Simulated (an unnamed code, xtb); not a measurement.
## Ranking isomers of C5H10F+

7 gas-phase structures of C5H10F+, found in a search over its isomers (lower ones may exist). Each was relaxed with GFN2-xTB; where two conformers were screened, the lower at r2SCAN-D4/def2-SVP is listed:

A. `C[C+](C)CCF`, a singlet
B. `C[CH+]C[C@H](C)F`, a singlet
C. `CCC[C+](C)F`, a singlet
D. `CC[C+](C)CF`, a singlet
E. `CC[C+](F)CC`, a singlet
F. `C[C+](F)C(C)C`, a singlet
G. `C[C+](C)[C@H](C)F`, a singlet

Task: Make a reasoned guess at their ranking by r2SCAN-D4/def2-SVP single-point energy.

Result: Calculated order at r2SCAN-D4/def2-SVP: F (0.0), E (2.6), C (4.1), G (10.9), A (13.2), D (31.4), B (57.8) kJ/mol. Less than 1 kcal/mol parts F and E; E and C; G and A, so the order within those pairs means little.

Energies above the lowest of each column, in kJ/mol; the last columns are at PBE-D3(BJ)/def2-SVP geometries and were run for some of them only (a dash: not run or not comparable):

| structure | GFN2-xTB | HF/STO-3G | r2SCAN-D4/def2-SVP | PBE-D3(BJ)/def2-SVP | CCSD(T)/def2-SVP + ΔMP2/def2-TZVPP |
| --- | --- | --- | --- | --- | --- |
| F | 30.6 | 9.1 | 0.0 | 2.0 | 0.0 |
| E | 41.1 | 0.0 | 2.6 | 0.0 | 5.9 |
| C | 34.6 | 13.6 | 4.1 | 4.6 | 7.8 |
| G | 15.1 | 64.0 | 10.9 | – | – |
| A | 0.0 | 54.5 | 13.2 | – | – |
| D | 22.5 | 82.3 | 31.4 | – | – |
| B | 57.7 | 109.4 | 57.8 | – | – |

CCSD(T)/def2-SVP + ΔMP2/def2-TZVPP puts F lowest of those it was run on; GFN2-xTB picks A, HF/STO-3G picks E, PBE-D3(BJ)/def2-SVP picks E. Some further structures that were screened fall inside this span and aren't listed. Flexible structures stand in one conformer each, not always the lowest. Frequencies (PBE-D3(BJ)/def2-SVP) were run for C, E, F alone. ΔMP2 is the change of the MP2 energy from the smaller to the larger basis.

Over these structures GFN2-xTB departs from r2SCAN-D4/def2-SVP by 18.5 kJ/mol on average once a common shift is removed. The r2SCAN-D4/def2-SVP energy: about 2.1 s on a shared host (unnamed code).

Hardware used for the timed runs behind this: 2 threads of Intel Xeon at 2.7 GHz. The machines were shared, and the unnamed code was a development build.
